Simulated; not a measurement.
Molecule: C4H9, charge 0, multiplicity 2. SMILES: [CH2]C(C)C
Geometry from a B3LYP-D3(BJ)/def2-TZVP optimisation:
```xyz
13

C      0.0012     0.0271     0.3520
H      0.0059    -0.0830     1.4508
C     -0.0066     1.4810     0.0376
H     -0.9363     2.0328    -0.0101
H      0.9175     2.0413    -0.0171
C      1.2686    -0.6601    -0.1692
H      1.3080    -0.6155    -1.2601
H      2.1671    -0.1772     0.2197
H      1.2937    -1.7102     0.1283
C     -1.2637    -0.6717    -0.1596
H     -1.3118    -0.6275    -1.2502
H     -1.2770    -1.7220     0.1380
H     -2.1637    -0.1970     0.2361
```
Charge 0, spin multiplicity 2.

Wanted: atomisation energy, in kcal/mol. Conventions: open shells spin-unrestricted; atomisation electronic, to ground-state atoms; dispersion terms only where a functional's name holds one; LANL2DZ all-electron up to Ne; 6-31G* and kin with 6d, 5d where marked; 6-311+G** with 5d; non-relativistic; no spin-orbit coupling. Ab initio and DFT rows: single points at B3LYP-D3(BJ) geometries.

```tsv
level	program	atomisation energy (kcal/mol)
PBE/STO-3G	unnamed code	1461.5
PBE/3-21G	unnamed code	1211.4
PBE/LANL2DZ	unnamed code	1195.0
PBE/6-31G*	unnamed code	1213.9
PBE/def2-SVP	unnamed code	1216.3
PBE/6-311+G**	unnamed code	1204.4
PBE/def2-TZVPD	unnamed code	1207.8
```

No value to compare with is used here. The 6 habitual levels span 1195.0 (PBE/LANL2DZ) to 1461.5 kcal/mol (PBE/STO-3G); PBE/def2-TZVPD gives 1207.8.

The sets are all those run for this method; runs whose electronic state is in doubt are left out.
